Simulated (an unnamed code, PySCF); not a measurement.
Species: H5S, net charge 0, doublet state. SMILES: [H][S@OH20]([H])([H])([H])[H]
Geometry from a B3LYP-D3(BJ)/def2-TZVP (unnamed code) optimisation:
```
S
H 1 1.3459
H 1 1.4814 2 89.03
H 1 1.4814 2 89.03 3 -90.00
H 1 1.4814 2 89.03 3 -180.00
H 1 1.4814 2 89.03 3 90.00
```
Charge 0, spin multiplicity 2.


Property: enthalpy of formation at 298 K (from the atomisation energy, B3LYP-D3(BJ)/def2-TZVP harmonic zero-point and thermal terms from PySCF, and the atoms' enthalpies of formation in the G2/97 table; no spin-orbit terms, and no core term in the frozen-core levels), in kcal/mol. Cores are frozen in the correlated levels unless marked. Open shells are spin-unrestricted. Spin-orbit coupling is left out. No relativistic terms. FCI takes restricted orbitals. The coupled-cluster limit lacks core correlation, which all-electron functionals hold. CBS(X,Y): correlation extrapolated as X^-3; Hartree-Fock from the larger set. [CCSD(T)-MP2]/basis is that difference in the basis named.

```
level                                                          program  enthalpy of formation at 298 K (kcal/mol)  minus last row
-------------------------------------------------------------  -------  -----------------------------------------  --------------
HF/6-31G*                                                      unnamed                                      246.3           130.8
r2SCAN/def2-TZVPD                                              unnamed                                      107.3            -8.2
PBE0/def2-QZVPP                                                unnamed                                      114.1            -1.4
r2SCANh/def2-TZVPD                                             unnamed                                      109.9            -5.6
wB97X-V/def2-TZVPD                                             unnamed                                      115.4            -0.1
RPA@PBE/cc-pV(Q+d)Z                                            unnamed                                      122.4             6.9
MP2/STO-3G                                                     unnamed                                      223.7           108.2
RI-MP2/aug-cc-pV(T+d)Z                                         unnamed                                      132.8            17.3
CCSD/def2-SVPD                                                 unnamed                                      147.2            31.7
CCSD(T)/def2-SVP                                               unnamed                                      148.7            33.2
CCSD(T)/cc-pV(T+d)Z                                            unnamed                                      124.3             8.8
FCI/STO-3G                                                     unnamed                                      198.9            83.4
RI-MP2/CBS(cc-pV(T+d)Z,cc-pV(Q+d)Z)+[CCSD(T)-MP2]/cc-pV(Q+d)Z  unnamed                                      115.2            -0.3
RI-MP2/CBS(def2-TZVPP,def2-QZVPP)+[CCSD(T)-MP2]/def2-QZVPP     unnamed                                      115.5             0.0
CCSD(T)/CBS(cc-pV(T+d)Z,cc-pV(Q+d)Z)                           unnamed                                      115.5             0.0
```
